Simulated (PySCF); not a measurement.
An unknown shows these calculated signals:

$^{1}$H NMR (400 MHz, computed): δ 7.43 (m, 1H), 6.52 (m, 1H), 6.28 (m, 1H), 2.43 (s, 3H).

$^{13}$C{$^{1}$H} NMR (computed): δ 157.1 (C), 145.8 (CH), 117.2 (CH), 113.5 (CH), 16.4 (CH3).

[PySCF: GFN2-xTB structure; σ from GIAO-PBE0/pcSseg-1; no relativistic terms; gas phase; one computed conformer; fast rotation and ring inversion assumed for equivalent nuclei]

Shifts are taken against calculated references (same method and geometry level): $^{1}$H (σref 31.72), $^{13}$C (σref 186.93) against TMS.

Q: Which of these does the molecule contain: a heteroaromatic ring, a C≡C triple bond, a vinyl group CH=CH2, a carboxylic acid?

A: 
- A heteroaromatic ring: yes.
- A C≡C triple bond: no.
- A vinyl group CH=CH2: no.
- A carboxylic acid: no.

The data belong to SMILES c1c(C)occ1, C$_{5}$H$_{6}$O; they needn't prove each group on their own.

Carbon signals by region: 4 in the sp2 and nitrile region (100–160 ppm), 1 below 50 ppm.

Shifts are as computed. Against solution values, carbons near 30 ppm lie about +3 ppm off and those near 130 ppm about +5 ppm. Of 246 compounds with measured shifts, 49 miss one by over three times the rms of a fit or turn the order of signals round; such compounds aren't used in these exercises. Multiplicities follow the n + 1 count of equivalent neighbours, as no J values were calculated; m marks all less simple cases, F and P coupling included.

The PBE0/pcSseg-1 NMR shielding run behind this (12 atoms in its input) needed 11 s on one thread of Intel Xeon at 2.3 GHz, with a peak memory of 0.67 GiB. The host was shared with other jobs, which can slow a run.
